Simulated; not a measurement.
Born–Oppenheimer molecular dynamics of BH3O (5 atoms, charge 0, multiplicity 1). It starts from a relaxed structure.

The calculation used RKS BLYP-D4/def2-SVP.

```
ensemble        : NVT, Nosé–Hoover chain
time step       : 0.5 fs
steps asked     : 250
set temperature : 500 K
thermostat      : time constant 3 fs, chain length 1
seed            : 297203
```

Frames 2.5 fs apart, positions in Å, forces in eV/Å.

Velocities at 85 fs (Å/ps):

```
B 0.56 5.90 1.21
H 23.50 -8.49 -33.26
O 0.03 1.18 -1.55
H -8.77 -36.35 38.18
H -21.14 -37.06 6.71
```

```xyz
5
Properties=species:S:1:pos:R:3:forces:R:3 time_fs=85 energy_less_start_eV=0.248 T=930
B -0.034 -0.046 -0.093 -1.14 -0.47 0.95
H 0.043 -0.277 1.088 0.42 0.30 0.50
O 0.941 -0.405 -0.936 1.39 0.75 -0.90
H 1.884 -0.397 -0.605 -1.18 -0.45 -0.01
H -1.149 0.348 -0.441 0.50 -0.12 -0.54
5
Properties=species:S:1:pos:R:3:forces:R:3 time_fs=87.5 energy_less_start_eV=0.206 T=253
B -0.035 -0.037 -0.090 -0.98 -0.81 0.00
H 0.093 -0.284 1.053 0.34 0.31 1.23
O 0.943 -0.401 -0.940 0.66 0.75 -0.76
H 1.843 -0.468 -0.542 -0.59 -0.32 -0.02
H -1.172 0.284 -0.441 0.56 0.06 -0.46
5
Properties=species:S:1:pos:R:3:forces:R:3 time_fs=90 energy_less_start_eV=0.123 T=224
B -0.040 -0.036 -0.088 -0.32 -1.09 0.43
H 0.131 -0.273 1.085 0.12 0.45 0.44
O 0.946 -0.398 -0.944 -0.41 0.78 -0.75
H 1.800 -0.517 -0.510 0.34 -0.33 0.26
H -1.159 0.255 -0.462 0.26 0.19 -0.39
5
Properties=species:S:1:pos:R:3:forces:R:3 time_fs=92.5 energy_less_start_eV=0.070 T=286
B -0.044 -0.041 -0.084 0.34 -1.09 0.86
H 0.164 -0.242 1.129 -0.14 0.48 -0.41
O 0.947 -0.393 -0.949 -0.13 0.54 -0.12
H 1.783 -0.569 -0.476 -0.02 -0.17 -0.07
H -1.137 0.245 -0.497 -0.05 0.24 -0.27
5
Properties=species:S:1:pos:R:3:forces:R:3 time_fs=95 energy_less_start_eV=0.043 T=451
B -0.047 -0.052 -0.076 0.53 -0.63 0.52
H 0.189 -0.182 1.151 -0.30 0.29 -0.65
O 0.947 -0.386 -0.955 0.29 0.09 0.64
H 1.763 -0.630 -0.448 -0.45 0.10 -0.50
H -1.116 0.249 -0.548 -0.07 0.15 0.00
5
Properties=species:S:1:pos:R:3:forces:R:3 time_fs=97.5 energy_less_start_eV=0.048 T=647
B -0.048 -0.069 -0.063 0.21 0.23 -0.72
H 0.201 -0.091 1.139 -0.28 -0.06 -0.17
O 0.948 -0.376 -0.959 -0.24 -0.21 0.79
H 1.717 -0.699 -0.443 0.19 0.10 -0.32
H -1.095 0.264 -0.610 0.13 -0.05 0.42
5
Properties=species:S:1:pos:R:3:forces:R:3 time_fs=100 energy_less_start_eV=0.147 T=444
B -0.047 -0.086 -0.053 -0.04 1.05 -1.84
H 0.196 0.007 1.114 -0.16 -0.37 0.52
O 0.949 -0.367 -0.961 -0.58 -0.53 0.76
H 1.675 -0.769 -0.458 0.72 0.05 -0.11
H -1.065 0.277 -0.653 0.06 -0.21 0.67
5
Properties=species:S:1:pos:R:3:forces:R:3 time_fs=102.5 energy_less_start_eV=0.231 T=298
B -0.046 -0.099 -0.052 0.18 1.53 -1.44
H 0.181 0.087 1.117 -0.13 -0.62 0.38
O 0.947 -0.359 -0.959 0.17 -1.27 0.97
H 1.670 -0.838 -0.483 0.17 0.53 -0.41
H -1.031 0.279 -0.659 -0.39 -0.16 0.50
5
Properties=species:S:1:pos:R:3:forces:R:3 time_fs=105 energy_less_start_eV=0.292 T=371
B -0.044 -0.105 -0.060 0.48 1.77 0.06
H 0.152 0.146 1.144 -0.11 -0.89 -0.35
O 0.946 -0.355 -0.954 0.64 -1.67 0.53
H 1.677 -0.889 -0.541 -0.11 0.80 -0.31
H -1.015 0.271 -0.634 -0.90 -0.01 0.06
5
Properties=species:S:1:pos:R:3:forces:R:3 time_fs=107.5 energy_less_start_eV=0.321 T=855
B -0.038 -0.102 -0.073 -0.13 1.84 1.28
H 0.100 0.171 1.163 0.11 -0.99 -0.77
O 0.947 -0.356 -0.942 0.12 -1.09 -0.72
H 1.687 -0.913 -0.655 0.52 0.30 0.39
H -1.055 0.256 -0.586 -0.62 -0.06 -0.19
5
Properties=species:S:1:pos:R:3:forces:R:3 time_fs=110 energy_less_start_eV=0.368 T=839
B -0.030 -0.087 -0.083 -1.49 1.49 1.42
H 0.036 0.144 1.145 0.47 -0.73 -0.39
O 0.949 -0.363 -0.930 0.26 -0.85 -1.45
H 1.728 -0.922 -0.788 0.25 0.34 0.65
H -1.146 0.230 -0.531 0.51 -0.25 -0.23
5
Properties=species:S:1:pos:R:3:forces:R:3 time_fs=112.5 energy_less_start_eV=0.425 T=317
B -0.031 -0.068 -0.084 -1.68 0.68 0.68
H 0.007 0.085 1.112 0.64 -0.36 0.43
O 0.952 -0.371 -0.923 0.54 -0.86 -1.51
H 1.771 -0.911 -0.864 -0.46 0.70 0.74
H -1.197 0.198 -0.499 0.97 -0.16 -0.34
```

Of the whole run (125 fs, mean temperature of the second half 502 K): The conserved energy stayed within 0.48 meV per atom of its start (net change -0.023 meV per atom), so the integration is sound. A run of 0.12 ps of so small a system gives no equilibrium averages.

Run time: 2.6 min on 1 thread of AMD EPYC 7R43 64-Core Processor (Zen 3), on a shared host, peak memory 0.1 GiB.
